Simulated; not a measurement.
Input file for the program: R-BHLYP/def2-TZVPPD on H2S (SMILES S). Files ending in .json are basis or fitting sets from the Basis Set Exchange.

Input:
```yaml
crystal:
  periodic: [false, false, false]
  atoms:
    - {symbol: S, position_ang: [0.59242906, 0.25363794, -0.78131233]}
    - {symbol: H, position_ang: [-0.37094659, 1.06903175, -0.32430636]}
    - {symbol: H, position_ang: [-0.25053208, -0.78790158, -0.86331370]}
basis:
  gaussian:
    orbitals: def2-TZVPPD.json
hamiltonian:
  xc: {name: BHLYP}
scf: {lower_state_search: off}
```

Output:

```
WARN dft: RAYON_NUM_THREADS=1 ignored (pool sized by the plan → 1); use --threads N
Functional definition: BHLYP
these checks for a lower state are left out or cut short: stability, starts, cluster_reference, orbital_swaps, neighbouring_geometries, increment
integrals: 0.01 GiB planned
488 factors; their error is unknown
mean field: 0.17 GiB planned
mean field evaluation 1: about -10867.8398 eV, gradient 1.1e1 eV
mean field evaluation 2: about -10868.0820 eV, gradient 8.0e0 eV
mean field evaluation 4: about -10868.2136 eV, gradient 2.1e-1 eV
mean field evaluation 8: about -10868.2788 eV, gradient 1.7e-3 eV
mean field -10868.27879616 eV, -399.4018789748 hartree, gradient 5.4e-7 eV, S^2 0.000000; 0 other end points of the search recorded, 0 dependent functions left out
reference -10868.27893564 eV, -399.4018841008 hartree; 9, 9 occupied and 76, 76 virtual orbitals, 488 factors
Total energy: -10868.27893564 eV, -399.4018841008 hartree
Checks for a lower state left out: stability, starts, cluster_reference, orbital_swaps, neighbouring_geometries, increment
```

Self-consistency was reached.

Cost: around 0.8 core-seconds (rough).
